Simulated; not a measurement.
Results of HSE06 (PAW) for hcp Tl.

A relaxed, unreconstructed slab of the (0001) face has 4 atoms, two equal faces of 10.841 Å² each and an energy of -45790.1464 eV. A bulk cell of 2 atoms with the same orientation and in-plane k mesh has -22895.2255 eV. Energies are extrapolated to zero smearing.

Numerical settings: plane-wave cutoff 500 eV, 12×12×1 k mesh (along the axes of the cell as run), Fermi–Dirac smearing 0.1 eV, scalar-relativistic PAW data made under PBE.

Worked out: γ = (E_slab − N E_bulk per atom)/2A = [-45790.1464 − 4 × (-22895.2255/2)]/(2 × 10.841) = 0.0140 eV/Å². With 16.022 J/m² per eV/Å² this is 0.23 J/m², or 0.15 eV per surface cell and face.

Note: exact exchange on metals is sensitive to the k mesh and can open a false gap; the run warned that the count of filled bands differs between k points; the run warned that its SCF threshold was loose for the stress; the run warned that its exchange threshold was loose for the stress.
